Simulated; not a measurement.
Band gap of hexagonal-diamond C (model structure) at several levels of theory

No measured value is used here.

```csv
level (code),value (eV),cell (Å³/atom)
LDA,3.03,5.52
PBE,3.36,5.71
PBEsol,3.06,5.63
PBE-D3(BJ),3.31,5.64
PBE-D4,3.31,5.64
r²SCAN,3.60,5.66
PBE0,5.13,5.66
```

Computed values are for a static lattice.  LDA, PBE, PBEsol, PBE-D3(BJ), PBE-D4, r²SCAN, PBE0: the gap is read on the k mesh or supercell of the run alone and can be too large. Values are at the level's own equilibrium cell; PBE0 at the r²SCAN cell. K meshes differ between the levels. The program's density-functional and Hartree–Fock values are scalar-relativistic unless marked +SOC, with PAW data made under PBE.

A model structure was made by putting elements into a prototype or built by hand; it is no filed structure, need not be a known phase, and can be a saddle point held by its symmetry.

The program is a first-principles code.
